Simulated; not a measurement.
Input file:

```yaml
crystal:
  periodic: [false, false, false]
  atoms:
    - {symbol: Si, position_ang: [0.000000, 0.000000, 0.593067]}
    - {symbol: F, position_ang: [0.000000, 0.000000, -1.006354]}
    - {symbol: H, position_ang: [0.000000, 1.321394, 1.221565]}
    - {symbol: H, position_ang: [0.000000, -1.321394, 1.221565]}
basis:
  gaussian: {orbitals: 6-31G}
total_charge: 1
correlation: {active_space: {window: {electrons: 8, orbitals: 7}, fixed_orbitals: true}}
output: {forces: true}
```

```sh
$ dft run in.yaml --threads 1 --pin off --events-out ev --progress --plain --max-ram 2393MiB
```

The program prints:

```
279 factors; integrals over basis functions are off by at most 1.9e-4 eV
mean field evaluation 1: about -10583.4127 eV, gradient 5.8e1 eV
mean field evaluation 2: about -10583.4182 eV, gradient 5.8e1 eV
mean field evaluation 4: about -10589.3054 eV, gradient 1.9e0 eV
mean field evaluation 8: about -10589.3260 eV, gradient 1.5e-1 eV
mean field -10589.32624326 eV, -389.1505617367 hartree, gradient 1.6e-6 eV, S^2 0.000000; 0 other end points of the search recorded, 0 dependent functions left out
reference -10589.32624326 eV, -389.1505617367 hartree; 12, 12 occupied and 14, 14 virtual orbitals, 279 factors
state -10589.62663450 eV, -389.1616009110 hartree
the calculation of the forces begins
mean field evaluation 16: about -10589.3251 eV, gradient 8.5e-2 eV
Total energy: -10589.62663450 eV, -389.1616009110 hartree
Atom 0 at     0.000000     0.000000     0.593067 Å, force    -0.000000    -0.000000     1.383582 eV/Å
Atom 1 at     0.000000     0.000000    -1.006354 Å, force     0.000000    -0.000000    -1.454576 eV/Å
Atom 2 at     0.000000     1.321394     1.221565 Å, force     0.000000     0.357048     0.035497 eV/Å
Atom 3 at     0.000000    -1.321394     1.221565 Å, force     0.000000    -0.357048     0.035497 eV/Å
Dipole moment:    -0.000000    -0.000000     1.059341 e Å
```

Natural occupations: 1.9998 1.9947 1.9945 1.9890 0.0121 0.0059 0.0040.

Forces (eV/Å):
```
Si   0.000  0.000  1.384
F    0.000  0.000 -1.455
H    0.000  0.357  0.035
H    0.000 -0.357  0.035
```

Ran on 1 thread of Arm Neoverse N1, shared host: 0.33 s wall, 0.21 GiB peak host memory.
